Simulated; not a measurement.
**MgNH₃ (SMILES [NH2][MgH]): energies and forces away from the minimum**

One table from this session's results is given with a row withheld; the runs are named, their logs left out.

Program: an electronic-structure code, Gaussian basis. Level of theory: single points with forces in def2-TZVPP. These are calculated values, not measurements.

Levels: PBE-D4, r2SCAN-D4, PBE0-D4, wB97M-V, Hartree-Fock, MP2, CCSD, CCSD(T). Each coordinate is moved by a Gaussian draw of the width named (0.7 of it for atoms other than hydrogen): 0.12, 0.12, 0.02, 0.04 Å.

Cores are frozen in the correlated methods. The outer core shell of Li, Na, Mg and K is correlated.

7 further runs of the same task are left out: 1 that didn't finish, 6 set aside as unsound or not needed.

## Starting geometry

5 atoms, charge 0, spin multiplicity 1.

Atoms are counted from 1 here; the program's logs count them from 0.

Bond lengths: N1–Mg2 2.117 Å, N1–H3 1.122 Å, N1–H4 1.020 Å, Mg2–H5 1.771 Å. Angles: Mg2–N1–H3 102.0°, Mg2–N1–H4 104.1°, H3–N1–H4 109.9°, N1–Mg2–H5 178.2°.

As a file:

```mol
H3MgN
  3D, bonds by distance, orders not assigned

  5  4  0  0  0  0  0  0  0  0999 V2000
    0.0440   -1.1386   -0.0604 N   0  0
    0.3023    0.9572   -0.2164 Mg  0  0
   -1.0348   -1.2634   -0.3434 H   0  0
    0.1661   -1.3312    0.9341 H   0  0
    0.5723    2.7024   -0.3552 H   0  0
  1  2  8  0
  1  3  8  0
  1  4  8  0
  2  5  8  0
M  END
```

Set-up of the first run:

Contents of pre/in.yaml:

```yaml
crystal:
  periodic: [false, false, false]
  atoms:
    - {symbol: N, position_ang: [0.044000, -1.138600, -0.060400]}
    - {symbol: Mg, position_ang: [0.302300, 0.957200, -0.216400]}
    - {symbol: H, position_ang: [-1.034800, -1.263400, -0.343400]}
    - {symbol: H, position_ang: [0.166100, -1.331200, 0.934100]}
    - {symbol: H, position_ang: [0.572300, 2.702400, -0.355200]}
basis:
  gaussian: {orbitals: def2-SVP}
hamiltonian: {xc: pbe, dispersion: d4}
relax: {f_tol: 0.03, max_steps: 250}
```

No record of the launch command was kept for these runs.

Among the steps run: A first relaxation in a small basis; Relaxation at PBE0-D4; Reference energies at the minimum; Structure 1, width 0.12 Å; Structure 2, width 0.12 Å; Structure 3, width 0.02 Å; Structure 4, width 0.04 Å.

One of the session's tables, all rows but one given; the rest of the session is left out.

| method | RMS force component (eV/Å) | angle to CCSD(T) forces (°) | dipole (D) |
| --- | --- | --- | --- |
| PBE-D4 | 0.968 | 6.7 | 0.70 |
| r2SCAN-D4 | 1.047 | 2.6 | 0.73 |
| PBE0-D4 | ? | ? | ? |
| wB97M-V | 1.071 | 1.2 | 0.68 |
| CCSD(T) | 1.047 | reference | 0.66 |

Estimate the missing values for PBE0-D4.

As computed: RMS force component (eV/Å): 1.082; angle to CCSD(T) forces (°): 2.3; dipole (D): 0.66. In the column «RMS force component (eV/Å)» it is the highest.

Time and hardware: 57 timed runs behind this (inputs of 5 atoms) took 0.65 s to 4.5 min of wall time each (median 1.1 s), on 2 threads (processor not recorded). Among them: PBE-D4/def2-TZVPP (11 runs), 0.65 to 1 s each; PBE0-D4/def2-TZVPP (11 runs), 0.75 to 1.1 s each; r2SCAN-D4/def2-TZVPP (11 runs), 1.1 to 37 s each; wB97M-V/def2-TZVPP (11 runs), 2.3 s to 1.9 min each; CCSD(T)/def2-TZVPP (11 runs), 16 s to 4.5 min each; PBE0-D4/def2-TZVP relaxation, 80 s. This isn't a like-for-like benchmark. The program was a development build.
